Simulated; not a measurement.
# How the bulk modulus of 1T (CdI2-type) ZrS₂ moves with the method

No measured value is used here.

```
level (code)            value (GPa)  cell (Å³/atom)
----------------------  -----------  --------------
LDA                   33.8           21.09
PBE                   2.13           26.42
PBEsol                17.1           22.36
PBE-D3(BJ)            33.1           21.81
PBE-D4                27.2           22.37
PBEsol-D3(BJ)         45.0           20.47
rVV10                 32.7           23.07
r²SCAN                15.2           23.98
r²SCAN-D4             23.8           23.20
```

LDA: LDA has no dispersion term either, though it tends to give short spacings of layers, chains or molecules. PBE, r²SCAN: for a layered or molecular solid the relaxed cell lies over 5 % above the published volume, where the minimum can be shallow. PBE, PBEsol, r²SCAN: the cell comes from a level without a dispersion term, which matters for the spacing of layers, chains or molecules. Each level is taken at its own relaxed cell. Cutoffs differ between the levels. The program's density-functional and Hartree–Fock values are scalar-relativistic unless marked +SOC, with PAW data made under PBE.

The program is a code for electronic structure.
